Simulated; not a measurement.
Reaction: CH2ClF (chloro(fluoro)methane, SMILES FCCl) → F (doublet) + CH2Cl (SMILES [CH2]Cl, doublet) (the C-F bond breaks)
Each species at its own B3LYP-D3(BJ)/def2-TZVP minimum.

Total energies in hartree. Open shells are spin-unrestricted; no spin-orbit coupling. Cores are frozen in correlated methods. No relativity.

```csv
species,HF/cc-pV(T+d)Z,CCSD(T)/cc-pV(T+d)Z,HF/cc-pV(Q+d)Z,CCSD(T)/cc-pV(Q+d)Z,CCSD(T)/cc-pV(D+d)Z,CCSDT(Q)/cc-pV(D+d)Z
1: CH2ClF (SMILES FCCl),-598.03366,-598.69579,-598.04853,-598.76413,-598.47396,-598.47559
2: F (doublet),-99.40552,-99.62036,-99.41377,-99.65026,-99.52757,-99.52776
"3: CH2Cl (SMILES [CH2]Cl, doublet)",-498.51663,-498.90011,-498.52303,-498.93482,-498.78429,-498.78553
```

### Question
Work out the bond dissociation energy (0 K, harmonic B3LYP-D3(BJ) zero-point energies) in kcal/mol: take Hartree-Fock from cc-pV(Q+d)Z, extrapolate the CCSD(T) correlation energy as X^-3 (X = 3, 4), and add CCSDT(Q) - CCSD(T) in cc-pV(D+d)Z. The further terms named in the bracket sum to -0.00822 hartree. 1 hartree = 627.51 kcal/mol.

### Answer

Species 1: correlation (64·(-0.71560) - 27·(-0.66213))/37 = -0.75462; step -0.00163; E1 = -598.04853 + (-0.75462) + (-0.00163) = -598.80478
Species 2: correlation (64·(-0.23649) - 27·(-0.21484))/37 = -0.25229; step -0.00019; E2 = -99.41377 + (-0.25229) + (-0.00019) = -99.66625
Species 3: correlation (64·(-0.41179) - 27·(-0.38348))/37 = -0.43245; step -0.00124; E3 = -498.52303 + (-0.43245) + (-0.00124) = -498.95672
-1·E1 +1·E2 +1·E3 -0.00822 = 0.17359 hartree = 108.9 kcal/mol.
